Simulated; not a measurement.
Job for the program: R-CCSD(T)/aug-cc-pVDZ on CH4 (SMILES C) with ghost functions, monomers drawn apart or pushed together.

Input:
```yaml
crystal:
  periodic: [false, false, false]
  atoms:
    - {symbol: C, position_ang: [0.06360890, -0.08363640, 0.10786685]}
    - {symbol: H, position_ang: [0.12023995, -0.17870432, -0.97559735]}
    - {symbol: H, position_ang: [0.67750604, -0.85414509, 0.57251028]}
    - {symbol: H, position_ang: [0.42681772, 0.89914889, 0.40547274]}
    - {symbol: H, position_ang: [-0.97064074, -0.19990559, 0.42894481]}
basis:
  gaussian:
    orbitals: aug-cc-pVDZ
    ghost_atoms:
      - {symbol: C, position_ang: [0.26718565, -0.28883494, 3.31087965]}
      - {symbol: O, position_ang: [-0.46450921, 0.56547282, 3.32126163]}
magnetization: {spin_polarized: false}
correlation: {method: ccsd_t, electrons: outside_noble_gas}
scf: {lower_state_search: off}
```

Program output:

```
WARN dft: RAYON_NUM_THREADS=1 ignored (pool sized by the plan → 1); use --threads N
Functional definition: HF
these checks for a lower state are left out or cut short: stability, starts, cluster_reference, orbital_swaps, neighbouring_geometries, increment
integrals: 0.12 GiB planned
829 factors; integrals over basis functions are off by at most 1.1e-3 eV
mean field: 0.14 GiB planned
mean field evaluation 1: about -1092.4838 eV, gradient 2.4e1 eV
mean field evaluation 2: about -1092.4838 eV, gradient 2.4e1 eV
mean field evaluation 4: about -1093.8814 eV, gradient 1.5e0 eV
mean field evaluation 8: about -1093.8930 eV, gradient 1.9e-4 eV
mean field -1093.89301769 eV, -40.1998269330 hartree, gradient 8.6e-7 eV, S^2 0.000000; 0 other end points of the search recorded, 0 dependent functions left out
1 core orbitals not correlated
reference -1093.89301769 eV, -40.1998269330 hartree; 4, 4 occupied and 100, 100 virtual orbitals, 829 factors
second order -4.57616080 eV of doubles, -0.00000000 eV of singles
coupled cluster: 0.41 GiB planned
cycle   1  -5.04990391 eV  change   -4.7e-1 eV  update   4.2e-2
cycle   2  -5.19953409 eV  change   -1.5e-1 eV  update   1.3e-2
cycle   3  -5.21046837 eV  change   -1.1e-2 eV  update   3.0e-3
cycle   4  -5.21073004 eV  change   -2.6e-4 eV  update   8.0e-4
cycle   5  -5.21071667 eV  change    1.3e-5 eV  update   2.0e-4
cycle   6  -5.21075036 eV  change   -3.4e-5 eV  update   5.9e-5
cycle   7  -5.21076704 eV  change   -1.7e-5 eV  update   1.5e-5
cycle   8  -5.21077193 eV  change   -4.9e-6 eV  update   4.0e-6
perturbative correction -0.12288459 eV, -0.0045159255 hartree
Total energy: -1099.22667422 eV, -40.3958351950 hartree
Checks for a lower state left out: stability, starts, cluster_reference, orbital_swaps, neighbouring_geometries, increment
```

The run converged.

Cost: very roughly 4 core-seconds.
